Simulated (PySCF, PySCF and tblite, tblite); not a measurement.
# C₄H₇ClO: conformers and averaged spectra, part 3 of 4

PySCF and tblite. Atoms count from 0. Earlier steps stand in the parts before.

## 13. Shieldings, conformer 4: PBE0/pcSseg-1

The job: settings as JSON, then the geometry in Å.

```
{"job": {"xc": "PBE0", "basis": "pcSseg-1", "kind": "nmr", "pop": false}, "charge": 0, "multiplicity": 1}
C     -1.523383     0.221204    -0.518908
C     -0.523160     1.187736     0.078005
Cl    -0.077127     2.439257    -1.152114
C      0.738094     0.518359     0.607648
C      1.506496    -0.273936    -0.420653
O      1.964178    -1.366742    -0.220043
H     -1.086833    -0.336198    -1.361536
H     -1.839101    -0.505961     0.245930
H     -2.412630     0.753021    -0.883585
H     -0.989727     1.760097     0.891777
H      1.417804     1.294957     1.000140
H      0.486395    -0.157937     1.439915
H      1.643464     0.241615    -1.404535
```

Standard output:

```text
coarse grid: 11400 points
cycle   1  E = -691.4166375674  dE =  6.486e-01  |g| = 7.782e-01  |ddm| = 3.067e+00
cycle   2  E = -691.0404138600  dE =  3.762e-01  |g| = 1.596e+00  |ddm| = 2.033e+00
cycle   3  E = -691.5381022513  dE = -4.977e-01  |g| = 1.359e-01  |ddm| = 1.546e+00
cycle   4  E = -691.5420161285  dE = -3.914e-03  |g| = 5.391e-02  |ddm| = 1.472e-01
cycle   5  E = -691.5426208298  dE = -6.047e-04  |g| = 9.881e-03  |ddm| = 3.992e-02
cycle   6  E = -691.5426411706  dE = -2.034e-05  |g| = 3.536e-03  |ddm| = 1.075e-02
cycle   7  E = -691.5426434612  dE = -2.291e-06  |g| = 1.099e-03  |ddm| = 3.118e-03
final grid: 105392 points
cycle   8  E = -691.5885037575  dE = -1.499e-05  |g| = 1.243e-02  |ddm| = 2.230e-02
cycle   9  E = -691.5884254251  dE =  7.833e-05  |g| = 2.358e-02  |ddm| = 2.436e-02
cycle  10  E = -691.5885339385  dE = -1.085e-04  |g| = 2.200e-03  |ddm| = 1.684e-02
cycle  11  E = -691.5885348846  dE = -9.461e-07  |g| = 4.245e-04  |ddm| = 1.741e-03
cycle  12  E = -691.5885349231  dE = -3.849e-08  |g| = 1.110e-04  |ddm| = 4.990e-04
cycle  13  E = -691.5885349258  dE = -2.772e-09  |g| = 2.751e-05  |ddm| = 1.198e-04
cycle  14  E = -691.5885349260  dE = -1.844e-10  |g| = 6.294e-06  |ddm| = 2.514e-05
converged SCF energy = -691.5885349260

GIAO shielding tensors (ppm)
atom      isotropic    diamagn.    paramagn.     s11        s22        s33       span
  0 C      158.374     248.011     -89.637    139.005    155.517    180.601     41.596
  1 C      125.545     246.184    -120.639     93.627    121.428    161.580     67.953
  2 Cl     771.056    1146.667    -375.611    537.352    723.778   1052.037    514.684
  3 C      130.674     251.033    -120.358    122.379    127.117    142.526     20.147
  4 C      -20.946     247.813    -268.759   -114.031    -47.600     98.793    212.823
  5 O     -407.145     397.802    -804.947  -1098.907   -486.040    363.513   1462.420
  6 H       29.842      29.574       0.268     26.467     28.566     34.492      8.026
  7 H       30.043      29.923       0.120     25.514     27.345     37.269     11.754
  8 H       29.564      28.407       1.157     25.145     27.909     35.637     10.491
  9 H       27.165      29.698      -2.533     23.001     25.975     32.518      9.516
 10 H       28.649      29.201      -0.552     24.752     27.868     33.328      8.576
 11 H       29.137      31.194      -2.057     26.192     27.512     33.705      7.513
 12 H       21.126      27.722      -6.596     18.765     19.056     25.557      6.793
```

It took 5.8 s on 1 thread of AMD EPYC 9R45, shared host; peak memory 0.77 GiB.

Key values: HOMO -7.46 eV, LUMO -0.90 eV; dipole 2.45 D.

## 14. Shieldings, conformer 5: PBE0/pcSseg-1

The job: settings as JSON, then the geometry in Å.

```
{"job": {"xc": "PBE0", "basis": "pcSseg-1", "kind": "nmr", "pop": false}, "charge": 0, "multiplicity": 1}
C     -1.819341     0.290504    -0.022396
C     -0.387085     0.675045     0.272904
Cl    -0.053616     2.316821    -0.402662
C      0.631893    -0.293074    -0.292139
C      2.020291    -0.120256     0.268886
O      2.272866     0.502619     1.262921
H     -2.055272    -0.675901     0.451402
H     -2.513738     1.046211     0.369254
H     -1.986805     0.197426    -1.105940
H     -0.216137     0.779936     1.353555
H      0.334817    -1.332570    -0.051164
H      0.664593    -0.240486    -1.393144
H      2.826543    -0.657159    -0.294989
```

Standard output:

```text
coarse grid: 11400 points
cycle   1  E = -691.4173441039  dE =  6.647e-01  |g| = 7.769e-01  |ddm| = 3.089e+00
cycle   2  E = -691.0219056363  dE =  3.954e-01  |g| = 1.620e+00  |ddm| = 2.377e+00
cycle   3  E = -691.5403255807  dE = -5.184e-01  |g| = 1.360e-01  |ddm| = 1.839e+00
cycle   4  E = -691.5441220713  dE = -3.796e-03  |g| = 5.561e-02  |ddm| = 1.524e-01
cycle   5  E = -691.5447612242  dE = -6.392e-04  |g| = 1.040e-02  |ddm| = 4.362e-02
cycle   6  E = -691.5447827376  dE = -2.151e-05  |g| = 4.101e-03  |ddm| = 1.044e-02
cycle   7  E = -691.5447861936  dE = -3.456e-06  |g| = 1.227e-03  |ddm| = 4.302e-03
final grid: 105392 points
cycle   8  E = -691.5902984345  dE = -1.531e-05  |g| = 1.201e-02  |ddm| = 2.187e-02
cycle   9  E = -691.5902300527  dE =  6.838e-05  |g| = 2.228e-02  |ddm| = 2.547e-02
cycle  10  E = -691.5903266331  dE = -9.658e-05  |g| = 2.328e-03  |ddm| = 1.780e-02
cycle  11  E = -691.5903277222  dE = -1.089e-06  |g| = 4.071e-04  |ddm| = 1.990e-03
cycle  12  E = -691.5903277566  dE = -3.440e-08  |g| = 1.165e-04  |ddm| = 4.950e-04
cycle  13  E = -691.5903277597  dE = -3.077e-09  |g| = 2.288e-05  |ddm| = 1.147e-04
cycle  14  E = -691.5903277598  dE = -1.176e-10  |g| = 6.027e-06  |ddm| = 1.932e-05
converged SCF energy = -691.5903277598

GIAO shielding tensors (ppm)
atom      isotropic    diamagn.    paramagn.     s11        s22        s33       span
  0 C      157.939     246.373     -88.433    135.856    154.129    183.833     47.976
  1 C      131.974     246.339    -114.364    100.873    122.034    173.016     72.143
  2 Cl     747.589    1147.439    -399.850    541.467    640.643   1060.657    519.190
  3 C      127.081     253.033    -125.952     95.784    121.803    163.656     67.872
  4 C      -16.185     245.891    -262.077   -113.180    -30.307     94.931    208.111
  5 O     -367.178     399.924    -767.102  -1012.099   -472.676    383.240   1395.339
  6 H       30.188      29.377       0.812     25.821     27.220     37.525     11.703
  7 H       29.571      28.378       1.193     25.161     27.746     35.806     10.646
  8 H       29.860      29.172       0.688     26.627     28.136     34.815      8.189
  9 H       26.790      30.853      -4.063     23.163     25.355     31.853      8.690
 10 H       29.021      31.499      -2.477     25.632     27.324     34.108      8.476
 11 H       28.577      31.068      -2.491     25.370     27.799     32.561      7.191
 12 H       21.474      26.047      -4.572     19.518     19.701     25.204      5.686
```

Run time: 5.7 s. Hardware: 1 thread of AMD EPYC 9R45, shared host; peak memory 0.77 GiB.

In short: HOMO -7.69 eV, LUMO -0.84 eV; dipole 3.75 D.

## 15. Shieldings, conformer 6: PBE0/pcSseg-1

The job: settings as JSON, then the geometry in Å.

```
{"job": {"xc": "PBE0", "basis": "pcSseg-1", "kind": "nmr", "pop": false}, "charge": 0, "multiplicity": 1}
C     -1.659072     0.458948    -0.063636
C     -0.780448    -0.660329    -0.581654
Cl    -1.718044    -2.201229    -0.578411
C      0.506572    -0.880483     0.210923
C      1.389011     0.344069     0.205835
O      2.373644     0.458536    -0.471583
H     -2.586848     0.520799    -0.648431
H     -1.925886     0.291296     0.990792
H     -1.140658     1.427713    -0.144529
H     -0.525769    -0.485768    -1.637778
H      0.241091    -1.133653     1.251351
H      1.071595    -1.714379    -0.228721
H      1.064079     1.176810     0.883795
```

Standard output:

```text
coarse grid: 11400 points
cycle   1  E = -691.4132431010  dE =  6.522e-01  |g| = 7.800e-01  |ddm| = 3.078e+00
cycle   2  E = -691.0142355423  dE =  3.990e-01  |g| = 1.628e+00  |ddm| = 2.023e+00
cycle   3  E = -691.5360944740  dE = -5.219e-01  |g| = 1.341e-01  |ddm| = 1.537e+00
cycle   4  E = -691.5397987634  dE = -3.704e-03  |g| = 5.636e-02  |ddm| = 1.457e-01
cycle   5  E = -691.5404642029  dE = -6.654e-04  |g| = 9.779e-03  |ddm| = 4.124e-02
cycle   6  E = -691.5404835643  dE = -1.936e-05  |g| = 3.528e-03  |ddm| = 9.890e-03
cycle   7  E = -691.5404858170  dE = -2.253e-06  |g| = 1.172e-03  |ddm| = 3.331e-03
final grid: 105392 points
cycle   8  E = -691.5866648107  dE = -1.732e-05  |g| = 1.209e-02  |ddm| = 2.313e-02
cycle   9  E = -691.5865899799  dE =  7.483e-05  |g| = 2.294e-02  |ddm| = 2.334e-02
cycle  10  E = -691.5866936086  dE = -1.036e-04  |g| = 2.212e-03  |ddm| = 1.628e-02
cycle  11  E = -691.5866945681  dE = -9.595e-07  |g| = 4.331e-04  |ddm| = 1.781e-03
cycle  12  E = -691.5866946080  dE = -3.987e-08  |g| = 1.143e-04  |ddm| = 5.244e-04
cycle  13  E = -691.5866946109  dE = -2.908e-09  |g| = 2.667e-05  |ddm| = 1.196e-04
cycle  14  E = -691.5866946111  dE = -1.544e-10  |g| = 6.242e-06  |ddm| = 2.342e-05
converged SCF energy = -691.5866946111

GIAO shielding tensors (ppm)
atom      isotropic    diamagn.    paramagn.     s11        s22        s33       span
  0 C      158.509     247.702     -89.193    145.265    149.717    180.544     35.279
  1 C      125.910     244.720    -118.810     97.853    121.777    158.099     60.246
  2 Cl     717.844    1146.122    -428.278    467.799    634.530   1051.202    583.403
  3 C      127.427     251.394    -123.967    102.853    122.922    156.508     53.655
  4 C      -18.136     248.883    -267.019   -113.565    -36.676     95.833    209.398
  5 O     -413.748     396.884    -810.632  -1099.967   -482.430    341.153   1441.120
  6 H       29.495      28.333       1.162     25.208     27.736     35.542     10.334
  7 H       29.769      29.245       0.524     26.644     28.101     34.561      7.917
  8 H       29.719      29.931      -0.212     25.166     27.294     36.699     11.532
  9 H       27.509      29.881      -2.372     23.900     26.320     32.308      8.407
 10 H       28.790      30.147      -1.356     26.822     27.600     31.949      5.127
 11 H       28.698      30.080      -1.383     25.329     28.000     32.765      7.436
 12 H       21.512      28.859      -7.347     19.121     20.032     25.383      6.262
```

It took 5.7 s on 1 thread of AMD EPYC 9R45, shared host; peak memory 0.77 GiB.

This run: HOMO -7.70 eV, LUMO -1.26 eV; dipole 2.22 D.

## 16. The ensemble: properties at PBE0/pcSseg-1

The job: settings as JSON, then the geometry in Å.

```
{"job": {"study": "conf", "smiles": "C[C@H](Cl)CC=O", "search": {"seed": 4359, "n_embed": 90, "ff_keep": 18, "window": 3.0, "nmax": 6, "temps": [220, 260, 298.15, 340, 380], "t_ref": 298.15, "order": 0.0005, "geom": true}, "level": {"nmr": {"xc": "PBE0", "basis": "pcSseg-1"}}, "kind": "conf"}, "charge": 0, "multiplicity": 1}
C     -1.758929     0.370927    -0.015119
C     -0.872754    -0.514549    -0.862305
Cl    -1.863988    -1.823646    -1.615469
C      0.266649    -1.161346    -0.096487
C      1.343210    -0.205606     0.335489
O      1.359155     0.971690     0.092312
H     -2.575659     0.792423    -0.616911
H     -2.200891    -0.200274     0.815404
H     -1.160803     1.198796     0.393109
H     -0.461713     0.060109    -1.704391
H     -0.106612    -1.698350     0.794472
H      0.755577    -1.937516    -0.712030
H      2.179011    -0.682483     0.911296
```

Standard output:

```text
conformer  sym    E(xTB)   E(DFT)   G(298.15 K)  weight  dipole/D
    1     C1      0.000    0.000    0.000   0.7398    1.790
    2     C1      0.992    2.410    2.261   0.0163    1.684
    3     C1      1.007    1.946    1.793   0.0359    2.721
    4     C1      0.846    1.999    2.037   0.0238    2.450
    5     C1      1.135    1.006    0.837   0.1801    3.747
    6     C1      2.078    3.300    3.072   0.0041    2.224

mean shielding (ppm) by class
class atoms           220 K      260 K   298.15 K      340 K      380 K
  0 C  0            158.433    158.384    158.338     158.29    158.249
  1 C  1            128.777    128.864    128.914    128.938     128.94
  2 Cl 2            758.602     758.19    757.847    757.513    757.223
  3 C  3            126.317    126.421    126.525    126.636    126.735
  4 C  4            -18.491     -18.43    -18.393    -18.369     -18.36
  5 O  5           -361.676   -362.855   -364.127   -365.588   -366.972
  6 H  6,7,8         29.794     29.797       29.8     29.803     29.805
  7 H  9             27.111     27.101     27.096     27.093     27.092
  8 H  10            28.759     28.774     28.787       28.8      28.81
  9 H  11            28.453     28.472      28.49      28.51     28.529
 10 H  12            21.545     21.536     21.528     21.519     21.511
```

The search (ETKDG and KDG, MMFF94s, GFN2-xTB) embedded 90 structures, kept 9 distinct ones after the force field and 7 after xTB; 6 were carried on (window 3.0 kcal/mol at the search's own energies). Energies: PBE0/pcSseg-1 with D3(BJ).

The conformers at 298 K:

```
no.  group  mirror pair  ΔE xTB  ΔE DFT    ΔG  weight (%)  μ (D)  Cl2–C1–C3–C4 (°)  C1–C3–C4–O5 (°)     A, B, C (GHz)
  1     C1           no    0.00    0.00  0.00        74.0   1.79               167               -2  6.04, 1.55, 1.34
  2     C1           no    0.99    2.41  2.26         1.6   1.68               169              134  6.58, 1.37, 1.20
  3     C1           no    1.01    1.95  1.79         3.6   2.72                63              141  4.65, 1.66, 1.28
  4     C1           no    0.85    2.00  2.04         2.4   2.45               -65             -136  4.62, 1.71, 1.46
  5     C1           no    1.14    1.01  0.84        18.0   3.75                72               16  4.00, 2.07, 1.57
  6     C1           no    2.08    3.30  3.07         0.4   2.22               177             -103  5.95, 1.43, 1.23
```

Energies in kcal/mol. ΔG holds xTB vibrations and rotation, symmetry numbers and mirror pairs.

Weights (%) by temperature:

```
no.  220 K  260 K  298 K  340 K  380 K
  1   85.3   79.4   74.0   68.5   63.8
  5   12.0   15.4   18.0   20.1   21.5
  3    1.3    2.4    3.6    4.9    6.1
  4    0.8    1.5    2.4    3.3    4.2
  2    0.5    1.0    1.6    2.4    3.2
  6    0.1    0.2    0.4    0.8    1.2
```

Other ways of weighting, at the same temperature:

```
                                  scheme    1   5   3   4   2   6  mean μ (D)
                         DFT free energy   74  18   4   2   2   0        2.19
            DFT energy, symmetry counted   78  14   3   3   1   0        2.12
                        DFT energy alone   78  14   3   3   1   0        2.12
            xTB energy, symmetry counted   56   8  10  13  10   2        2.13
                         xTB free energy   51  10  12  12  12   2        2.17
                   lowest conformer only  100   0   0   0   0   0        1.79
                           equal weights   17  17  17  17  17  17        2.44
conformers found from three starts alone    0  78  15   0   7   0        3.44
```

Shifts against references run at the same level (³⁵Cl HCl 943, ¹³C TMS 184.4, ¹⁷O H2O 334.6, ¹H TMS 31.27 ppm of shielding), by class of atoms, at 298 K:

```
     atoms                              environment  no. 1  no. 5  no. 3  average
        C4                 aldehyde carbonyl carbon  203.2  200.6  205.2    202.8
        C3                  sp3 CH2 α to a carbonyl   58.3   57.3   55.0     57.9
        C1                      sp3 CH bonded to Cl   56.0   52.4   57.4     55.5
        C0                            methyl carbon   25.9   26.5   28.0     26.1
       H12  hydrogen on an aldehyde carbonyl carbon   9.70   9.79  10.00     9.74
        H9       hydrogen on an sp3 CH bonded to Cl   4.12   4.48   3.82     4.17
       H11   hydrogen on an sp3 CH2 α to a carbonyl   2.85   2.69   2.25     2.78
       H10   hydrogen on an sp3 CH2 α to a carbonyl   2.55   2.25   2.15     2.48
H6, H7, H8              hydrogen on a methyl carbon   1.48   1.39   1.51     1.47
       Cl2                     chlorine bonded to C    183    196    179      185
        O5                          aldehyde oxygen  694.3  701.7  726.3    698.7
```

Effective distances for nuclear Overhauser effects, ⟨r⁻⁶⟩^(−1/6) over all pairs of two classes (Å): H10···H11 1.76; H11···H12 2.51; H10···H12 2.54; H6···H9 2.61; H9···H11 2.61; H9···H10 2.89; H6···H10 2.91; H6···H11 3.53.

(Continued in part 4 of 4.)
